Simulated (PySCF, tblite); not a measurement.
# C2H5NS: diradical character, part 4 of 4

tblite 0.8.0 and PySCF 2.14.0. Atoms count from 0.

## 17. Diradical character: TPSSh/def2-SVP, geometry of multiplicity 1

Job settings and geometry (Å):

```
{"job": {"kind": "bs", "xc": "TPSSh", "basis": "def2-SVP", "rks": true, "grid": 2}, "charge": 0, "high_spin_multiplicity": 3}
C      1.219188    -0.035244     1.213106
N      1.618966     0.218249    -0.014975
S     -0.424618    -0.296738     1.490436
C     -1.343570    -0.151254    -0.088277
H      2.605993     0.378517    -0.186044
H      1.022307     0.270159    -0.845844
H     -2.408512    -0.262013     0.157168
H     -1.198678     0.836937    -0.552432
H     -1.063853    -0.946525    -0.796297
```

Level: TPSSh/def2-SVP high-spin, broken-symmetry and restricted single points, gas phase.

Output:

```text
high-spin state, multiplicity 3
final grid: 72016 points
cycle   1  E = -531.7961875205  dE = -1.748e-02  |g| = 5.724e-02  |ddm| = 3.147e-01
cycle   2  E = -531.7959537205  dE =  2.338e-04  |g| = 6.291e-02  |ddm| = 1.416e-01
cycle   3  E = -531.7981550930  dE = -2.201e-03  |g| = 6.840e-03  |ddm| = 6.961e-02
cycle   4  E = -531.7981815580  dE = -2.646e-05  |g| = 3.551e-03  |ddm| = 1.528e-02
cycle   5  E = -531.7981906428  dE = -9.085e-06  |g| = 9.427e-04  |ddm| = 6.367e-03
cycle   6  E = -531.7981910413  dE = -3.985e-07  |g| = 6.198e-04  |ddm| = 1.918e-03
cycle   7  E = -531.7981912658  dE = -2.245e-07  |g| = 1.283e-04  |ddm| = 8.099e-04
cycle   8  E = -531.7981912755  dE = -9.661e-09  |g| = 5.629e-05  |ddm| = 1.984e-04
converged SCF energy = -531.7981912755

broken-symmetry state, M_S = 0, start: spins of the second site flipped
final grid: 72016 points
cycle   1  E = -531.8850996539  dE = -1.087e-01  |g| = 1.324e-01  |ddm| = 1.041e+00
cycle   2  E = -531.8857966715  dE = -6.970e-04  |g| = 1.758e-01  |ddm| = 4.139e-01
cycle   3  E = -531.9014640363  dE = -1.567e-02  |g| = 4.020e-02  |ddm| = 2.007e-01
cycle   4  E = -531.9036327894  dE = -2.169e-03  |g| = 2.104e-02  |ddm| = 1.057e-01
cycle   5  E = -531.9045959381  dE = -9.631e-04  |g| = 1.283e-02  |ddm| = 8.264e-02
cycle   6  E = -531.9050823952  dE = -4.865e-04  |g| = 5.560e-03  |ddm| = 8.678e-02
cycle   7  E = -531.9051290745  dE = -4.668e-05  |g| = 2.987e-03  |ddm| = 2.595e-02
cycle   8  E = -531.9051357581  dE = -6.684e-06  |g| = 1.081e-03  |ddm| = 8.055e-03
cycle   9  E = -531.9051365932  dE = -8.351e-07  |g| = 2.037e-04  |ddm| = 2.944e-03
cycle  10  E = -531.9051366253  dE = -3.217e-08  |g| = 7.672e-05  |ddm| = 5.395e-04
cycle  11  E = -531.9051366291  dE = -3.741e-09  |g| = 2.089e-05  |ddm| = 1.473e-04
converged SCF energy = -531.9051366291

<S^2> high spin = 2.0063, broken symmetry = 0.0000
E(HS) - E(BS) = 23471.79 cm-1
J_noodleman = -23471.79 cm-1
J_unprojected = -11735.90 cm-1
J_yamaguchi = -11699.02 cm-1

restricted closed-shell singlet
final grid: 72016 points
cycle   1  E = -531.8872485569  dE =  8.311e-04  |g| = 2.636e-01  |ddm| = 8.828e-01
cycle   2  E = -531.8400246567  dE =  4.722e-02  |g| = 5.166e-01  |ddm| = 8.225e-01
cycle   3  E = -531.9049480202  dE = -6.492e-02  |g| = 2.644e-02  |ddm| = 4.748e-01
cycle   4  E = -531.9051093684  dE = -1.613e-04  |g| = 9.849e-03  |ddm| = 4.619e-02
cycle   5  E = -531.9051326218  dE = -2.325e-05  |g| = 3.685e-03  |ddm| = 1.532e-02
cycle   6  E = -531.9051361905  dE = -3.569e-06  |g| = 1.211e-03  |ddm| = 5.436e-03
cycle   7  E = -531.9051366033  dE = -4.129e-07  |g| = 3.118e-04  |ddm| = 2.009e-03
cycle   8  E = -531.9051366291  dE = -2.571e-08  |g| = 4.622e-05  |ddm| = 3.587e-04
cycle   9  E = -531.9051366297  dE = -5.937e-10  |g| = 1.064e-05  |ddm| = 8.067e-05
converged SCF energy = -531.9051366297
```

Wall time 18 s (1 thread of Intel Xeon Platinum 8488C, shared host); peak memory 0.45 GiB.

The broken-symmetry state collapsed to a closed shell, so its J has no meaning.

In short:

| quantity | value |
| --- | --- |
| closed shell less high spin | -67.1 kcal/mol |

## 18. Diradical character: CASSCF and SC-NEVPT2/def2-SVP, X2C (2,2) in toluene, geometry of multiplicity 1

The job, as its differences from that of step 17:

```diff
@@ -1,2 +1,2 @@
-{"job": {"kind": "bs", "xc": "TPSSh", "basis": "def2-SVP", "rks": true, "grid": 2}, "charge": 0, "high_spin_multiplicity": 3}
+{"job": {"kind": "cas", "basis": "def2-SVP", "active": "natural", "max": 6, "thr": 0.006, "orbitals": "high", "solvent": "toluene", "x2c": true}, "charge": 0, "high_spin_multiplicity": 3}
 C      1.219188    -0.035244     1.213106
```

Level: CASSCF and SC-NEVPT2/def2-SVP spin states, scalar X2C, IEF-PCM toluene.

Output:

```text
start orbitals: natural orbitals of the high-spin HF determinant (converged)
active space: 2 electrons in 2 orbitals, 19 closed; orbitals optimised for multiplicities 3
macro   0  E = -531.2772926415  dE =  0.000e+00  |g| = 2.153e-02
macro   1  E = -531.2774288323  dE = -1.362e-04  |g| = 9.379e-03
macro   2  E = -531.2774496444  dE = -2.081e-05  |g| = 3.332e-03
macro   3  E = -531.2774513046  dE = -1.660e-06  |g| = 1.163e-03
macro   4  E = -531.2774515886  dE = -2.840e-07  |g| = 3.811e-04
macro   5  E = -531.2774516199  dE = -3.126e-08  |g| = 1.588e-04
CASSCF converged, mean energy = -531.2774516199
2S+1 = 3  root 0  E(CAS) = -531.27745162  E(NEVPT2) = -531.81091149  occupations 1.000 1.000
2S+1 = 1  root 0  E(CAS) = -531.34522591  E(NEVPT2) = -531.91251694  occupations 1.966 0.034
2S+1 = 1  root 1  E(CAS) = -531.18030826  E(NEVPT2) = -531.74551074  occupations 1.001 0.999
2S+1 = 1  root 2  E(CAS) = -530.97174080  E(NEVPT2) = -531.54363816  occupations 1.966 0.034
D(spin-spin) = 0.6480 cm-1, E/D = 0.202
D(spin-orbit) = -0.0098 cm-1, D(total) = 0.6396 cm-1, E/D = 0.204
```

It took 2.2 s on 1 thread of Intel Xeon Platinum 8488C, shared host; peak memory 0.45 GiB.

The solvent's field is frozen at that of the high-spin determinant; only differences between these total energies have meaning.

J and the spin gap of this run are not to be taken as properties: the orbitals were optimised for multiplicity 3 alone, so the other state lies too high.

## 19. Diradical character: CASSCF and SC-NEVPT2/cc-pVDZ (2,2) in water, geometry of multiplicity 1

The job, as its differences from that of step 18:

```diff
@@ -1,2 +1,2 @@
-{"job": {"kind": "cas", "basis": "def2-SVP", "active": "natural", "max": 6, "thr": 0.006, "orbitals": "high", "solvent": "toluene", "x2c": true}, "charge": 0, "high_spin_multiplicity": 3}
+{"job": {"kind": "cas", "basis": "cc-pVDZ", "active": "natural", "max": 8, "x2c": false, "solvent": "water", "orbitals": "high"}, "charge": 0, "high_spin_multiplicity": 3}
 C      1.219188    -0.035244     1.213106
```

With the program's defaults for keys left out, this is: CASSCF and SC-NEVPT2/cc-pVDZ spin states, IEF-PCM water.

Output:

```text
start orbitals: natural orbitals of the high-spin HF determinant (converged)
active space: 2 electrons in 2 orbitals, 19 closed; orbitals optimised for multiplicities 3
macro   0  E = -530.4997440866  dE =  0.000e+00  |g| = 2.178e-02
macro   1  E = -530.4998910897  dE = -1.470e-04  |g| = 9.941e-03
macro   2  E = -530.4999159081  dE = -2.482e-05  |g| = 3.567e-03
macro   3  E = -530.4999181187  dE = -2.211e-06  |g| = 1.381e-03
macro   4  E = -530.4999185545  dE = -4.358e-07  |g| = 4.633e-04
macro   5  E = -530.4999186029  dE = -4.834e-08  |g| = 2.019e-04
CASSCF converged, mean energy = -530.4999186029
2S+1 = 3  root 0  E(CAS) = -530.49991860  E(NEVPT2) = -531.03637182  occupations 1.000 1.000
2S+1 = 1  root 0  E(CAS) = -530.56928915  E(NEVPT2) = -531.14049832  occupations 1.967 0.033
2S+1 = 1  root 1  E(CAS) = -530.40430987  E(NEVPT2) = -530.97344057  occupations 1.001 0.999
2S+1 = 1  root 2  E(CAS) = -530.19556132  E(NEVPT2) = -530.77126986  occupations 1.967 0.033
D(spin-spin) = 0.6304 cm-1, E/D = 0.200
D(spin-orbit) = -0.0093 cm-1, D(total) = 0.6224 cm-1, E/D = 0.201
```

It took 2.3 s on 1 thread of Intel Xeon Platinum 8488C, shared host; peak memory 0.45 GiB.

The solvent's field is frozen at that of the high-spin determinant; only differences between these total energies have meaning.

J and the spin gap of this run are not to be taken as properties: the orbitals were optimised for multiplicity 3 alone, so the other state lies too high.

## 20. Diradical character: HF/def2-SVP, other SCF options, geometry of multiplicity 1

Job settings and geometry (Å):

```
{"job": {"kind": "bs", "xc": "HF", "basis": "def2-SVP", "rks": true, "grid": 1, "scf": {"max_cycle": 94}}, "charge": 0, "high_spin_multiplicity": 3}
C      0.645194    -0.018651     0.641976
N      0.856757     0.115497    -0.007925
S     -0.224708    -0.157034     0.788739
C     -0.711017    -0.080044    -0.046716
H      1.379091     0.200311    -0.098454
H      0.541005     0.142968    -0.447621
H     -1.274585    -0.138657     0.083173
H     -0.634340     0.442907    -0.292347
H     -0.562991    -0.500901    -0.421400
```

Method: HF/def2-SVP high-spin, broken-symmetry and restricted single points, gas phase.

Output:

```text
high-spin state, multiplicity 3
final grid: 34160 points
cycle   1  E = -521.2430453065  dE =  2.052e+01  |g| = 9.082e-01  |ddm| = 5.641e+01
cycle   2  E = -521.4376385301  dE = -1.946e-01  |g| = 5.322e-01  |ddm| = 3.845e+01
cycle   3  E = -521.5318923710  dE = -9.425e-02  |g| = 7.251e-02  |ddm| = 1.235e+01
cycle   4  E = -521.5380576139  dE = -6.165e-03  |g| = 3.665e-02  |ddm| = 5.676e+00
cycle   5  E = -521.5404120197  dE = -2.354e-03  |g| = 2.251e-02  |ddm| = 3.465e+00
cycle   6  E = -521.5426682428  dE = -2.256e-03  |g| = 1.837e-02  |ddm| = 4.230e+00
cycle   7  E = -521.5447157863  dE = -2.048e-03  |g| = 1.542e-02  |ddm| = 4.674e+00
cycle   8  E = -521.5471925316  dE = -2.477e-03  |g| = 1.011e-02  |ddm| = 7.536e+00
cycle   9  E = -521.5481464028  dE = -9.539e-04  |g| = 4.170e-03  |ddm| = 5.223e+00
cycle  10  E = -521.5482446881  dE = -9.829e-05  |g| = 1.748e-03  |ddm| = 1.657e+00
cycle  11  E = -521.5482452302  dE = -5.421e-07  |g| = 1.584e-03  |ddm| = 7.277e-01
cycle  12  E = -521.5482508345  dE = -5.604e-06  |g| = 5.914e-04  |ddm| = 5.882e-01
cycle  13  E = -521.5482516851  dE = -8.506e-07  |g| = 2.204e-04  |ddm| = 2.136e-01
cycle  14  E = -521.5482519143  dE = -2.292e-07  |g| = 1.209e-04  |ddm| = 7.373e-02
cycle  15  E = -521.5482519949  dE = -8.060e-08  |g| = 7.520e-05  |ddm| = 4.981e-02
cycle  16  E = -521.5482520288  dE = -3.394e-08  |g| = 4.216e-05  |ddm| = 1.372e-02
cycle  17  E = -521.5482520414  dE = -1.259e-08  |g| = 2.154e-05  |ddm| = 5.793e-03
cycle  18  E = -521.5482520448  dE = -3.390e-09  |g| = 9.734e-06  |ddm| = 7.168e-03
converged SCF energy = -521.5482520448

broken-symmetry state, M_S = 0, start: spins of the second site flipped
final grid: 34160 points
cycle   1  E = -521.5458510399  dE = -4.276e-03  |g| = 2.628e-02  |ddm| = 1.322e+00
cycle   2  E = -521.5463341643  dE = -4.831e-04  |g| = 9.629e-03  |ddm| = 4.304e-01
cycle   3  E = -521.5465539911  dE = -2.198e-04  |g| = 4.498e-03  |ddm| = 8.512e-01
cycle   4  E = -521.5467041830  dE = -1.502e-04  |g| = 5.162e-03  |ddm| = 9.600e-01
cycle   5  E = -521.5465002798  dE =  2.039e-04  |g| = 4.040e-03  |ddm| = 1.445e+00
cycle   6  E = -521.5462748801  dE =  2.254e-04  |g| = 1.863e-03  |ddm| = 3.580e+00
cycle   7  E = -521.5462766105  dE = -1.730e-06  |g| = 8.705e-04  |ddm| = 2.898e-01
cycle   8  E = -521.5462787858  dE = -2.175e-06  |g| = 5.494e-04  |ddm| = 4.519e-01
cycle   9  E = -521.5462796060  dE = -8.202e-07  |g| = 3.183e-04  |ddm| = 1.342e-01
cycle  10  E = -521.5462801897  dE = -5.836e-07  |g| = 1.615e-04  |ddm| = 1.639e-01
cycle  11  E = -521.5462804080  dE = -2.183e-07  |g| = 8.342e-05  |ddm| = 1.048e-01
cycle  12  E = -521.5462804511  dE = -4.313e-08  |g| = 4.653e-05  |ddm| = 4.105e-02
cycle  13  E = -521.5462804619  dE = -1.082e-08  |g| = 2.490e-05  |ddm| = 1.751e-02
cycle  14  E = -521.5462804655  dE = -3.621e-09  |g| = 1.397e-05  |ddm| = 6.186e-03
converged SCF energy = -521.5462804655

<S^2> high spin = 2.0065, broken symmetry = 1.0054
E(HS) - E(BS) = -432.71 cm-1
J_noodleman = 432.71 cm-1
J_unprojected = 216.36 cm-1
J_yamaguchi = 432.21 cm-1

restricted closed-shell singlet
final grid: 34160 points
cycle   1  E = -521.6239642090  dE = -4.936e-02  |g| = 3.367e-01  |ddm| = 2.082e+01
cycle   2  E = -521.6360545834  dE = -1.209e-02  |g| = 1.994e-01  |ddm| = 4.233e+00
cycle   3  E = -521.6425703514  dE = -6.516e-03  |g| = 9.912e-03  |ddm| = 2.908e+00
cycle   4  E = -521.6426165210  dE = -4.617e-05  |g| = 4.145e-03  |ddm| = 7.128e-01
cycle   5  E = -521.6426276225  dE = -1.110e-05  |g| = 1.133e-03  |ddm| = 3.316e-01
cycle   6  E = -521.6426288652  dE = -1.243e-06  |g| = 3.258e-04  |ddm| = 9.249e-02
cycle   7  E = -521.6426289715  dE = -1.063e-07  |g| = 8.866e-05  |ddm| = 1.684e-02
cycle   8  E = -521.6426289794  dE = -7.924e-09  |g| = 3.139e-05  |ddm| = 5.264e-03
converged SCF energy = -521.6426289794
```

Run time: 2.2 s. Hardware: 1 thread of Intel Xeon Platinum 8488C, shared host; peak memory 0.45 GiB.

Diagnosis: the input is at fault (coordinates in angstrom read as bohr), so its values are no properties of the molecule.

## 21. Spin gaps side by side

J for H = −2J S1·S2; the gap is low spin less high spin (projected; unprojected where the broken-symmetry state collapsed; or NEVPT2):

| step | level | geometry | J (cm⁻¹) | gap (kcal/mol) | time |
| --- | --- | --- | --- | --- | --- |
| 5 | CASSCF and SC-NEVPT2/def2-SVP (2,2) | geometry of multiplicity 3 | 2945 | 16.8 | 1.9 s |
| 7 | HF/def2-SVP | geometry of multiplicity 3 | 4260 | 24.6 | 1.2 s |
| 8 | LC-wPBE/def2-SVP | geometry of multiplicity 3 | 2178 | 12.5 | 12 s |
| 9 | TPSSh/def2-SVP | geometry of multiplicity 3 | 1888 | 10.8 | 17 s |
| 13 | CASSCF and SC-NEVPT2/def2-SVP (2,2) | geometry of multiplicity 1 | – | -66.4 | 1.8 s |
| 15 | HF/def2-SVP | geometry of multiplicity 1 | – | -47.1 | 1 s |
| 16 | LC-wPBE/def2-SVP | geometry of multiplicity 1 | – | -61.9 | 12 s |
| 17 | TPSSh/def2-SVP | geometry of multiplicity 1 | – | -67.1 | 18 s |

CASSCF times leave out a start SCF that an earlier step had already made.

## 22. What came out

The summary covers parts 1 to 4.

```
                                                                                             quantity                                             value
                 J (CASSCF) (step 5, CASSCF and SC-NEVPT2/def2-SVP (2,2), geometry of multiplicity 3)                                         3352 cm⁻¹
                 J (NEVPT2) (step 5, CASSCF and SC-NEVPT2/def2-SVP (2,2), geometry of multiplicity 3)                                         2945 cm⁻¹
low less high spin (NEVPT2) (step 5, CASSCF and SC-NEVPT2/def2-SVP (2,2), geometry of multiplicity 3)                                     16.8 kcal/mol
         diradical index y0 (step 5, CASSCF and SC-NEVPT2/def2-SVP (2,2), geometry of multiplicity 3)                                              0.24
                                                                       J (geometry of multiplicity 3)  1888 (TPSSh/def2-SVP) to 4260 cm⁻¹ (HF/def2-SVP)
                relaxed multiplicity 1 less 3 (PBE0-D3(BJ)/def2-SVP, unprojected, ⟨S²⟩ 0.00 and 2.01)                                    -36.8 kcal/mol
                                                                                                 runs                0 failed, 2 ended on unsound input
```

In words: Step 6 is set aside for J and the spin gap: the orbitals were optimised for multiplicity 1 alone, so the other state lies too high. Step 10 is set aside for J and the spin gap: the orbitals were optimised for multiplicity 3 alone, so the other state lies too high. The spin gap (geometry of multiplicity 3) runs from 10.8 to 24.6 kcal/mol over the levels; with a spread this wide they need not describe the same pair of states. The levels (geometry of multiplicity 3) with a meaningful J put the high-spin state lower (ferromagnetic coupling), from 1888 to 4260 cm⁻¹. In step 13 y0 is under 0.15: in the low-spin state the magnetic electrons pair up in one orbital, so J is a formal number and only the gap is given.
